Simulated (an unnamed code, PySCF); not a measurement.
Molecule: BO2, charge 0, multiplicity 2. It need not be the lowest isomer of its formula. 
Geometry from a B3LYP-D3(BJ)/def2-TZVP (unnamed code) optimisation:
```
B
O 1 1.2612
O 1 1.2612 2 180.00
```
Charge 0, spin multiplicity 2.
Markedly spin-contaminated UHF reference, which strains HF, MP2 and, less, CCSD(T): [O][B][O].

Quantity: enthalpy of formation at 298 K (from the atomisation energy, B3LYP-D3(BJ)/def2-TZVP harmonic zero-point and thermal terms from PySCF, and the atoms' enthalpies of formation in the G2/97 table, which holds older values for B and Si; no spin-orbit terms, and no core term in the frozen-core levels), in kcal/mol. Valence correlation only, unless marked. UHF or UKS for open shells. No spin-orbit coupling. No relativistic terms. The coupled-cluster limit lacks core correlation, which all-electron functionals hold. Basis-set limits of correlation are two-point, X^-3; Hartree-Fock from the larger set.

```tsv
level	program	enthalpy of formation at 298 K (kcal/mol)
HF/6-31G*	unnamed code	45.3
HF/aug-cc-pVQZ	unnamed code	45.0
r2SCAN-D3(BJ)/def2-TZVPD	unnamed code + dftd3	-76.9
PBE0/def2-QZVPP	unnamed code	-68.7
HSE06-D3(BJ)/def2-TZVPD	unnamed code + dftd3	-68.8
MP2/STO-3G	unnamed code	-17.0
MP2/cc-pVQZ	unnamed code	-66.7
CCSD/aug-cc-pVTZ	unnamed code	-42.8
CCSD/cc-pVTZ	unnamed code	-42.4
CCSD(T)/CBS(cc-pVTZ,cc-pVQZ)	unnamed code	-62.8
```
